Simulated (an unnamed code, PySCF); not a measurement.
Species: BF, charge 0, multiplicity 1. 
Coordinates optimised at B3LYP-D3(BJ)/def2-TZVP (unnamed code):
```xyz
2

B      0.0000     0.0000    -0.8132
F      0.0000     0.0000     0.4518
```

Total electronic energies in hartree. Correlated levels leave the core frozen unless marked. No spin-orbit coupling. Non-relativistic. CBS marks a two-point X^-3 extrapolation of the correlation energy; Hartree-Fock from the larger set (for Q and 5 zeta extrapolated as (X+1)exp(-9√X)). [CCSD(T)-MP2]/basis is that difference in the basis named.

```tsv
level	program	energy (Eh)
HF-D3(BJ)/def2-TZVPD	PySCF + dftd3	-124.16654
BLYP-D3(BJ)/def2-TZVPD	unnamed code + dftd3	[?]
BP86-D3(BJ)/def2-TZVPD	PySCF + dftd3	-124.70806
CAM-B3LYP-D3(BJ)/def2-TZVPD	unnamed code + dftd3	-124.67861
LC-wPBE/def2-TZVPD	unnamed code	-124.63111
PBE-QIDH/def2-TZVPD	unnamed code	-124.56541
SCS-MP2/def2-SVPD	unnamed code	-124.25654
SCS-MP2/cc-pwCVTZ	unnamed code	-124.48411
CCSD/cc-pVQZ	unnamed code	-124.52613
CCSD/CBS(def2-TZVPP,def2-QZVPP)	unnamed code	-124.5454
CCSD/CBS(def2-TZVPPD,def2-QZVPPD)	unnamed code	-124.5448
CCSD(T)/def2-SVPD	unnamed code	-124.28508
CCSD(T)/aug-cc-pVTZ	unnamed code	-124.50971
RI-MP2/CBS(cc-pVTZ,cc-pVQZ)+[CCSD(T)-MP2]/cc-pVTZ	unnamed code	-124.5599
CCSD(T)/CBS(cc-pVQZ,cc-pV5Z)	unnamed code	-124.5614
```

What belongs in the gaps?


- BLYP-D3(BJ)/def2-TZVPD, energy (Eh): -124.70514
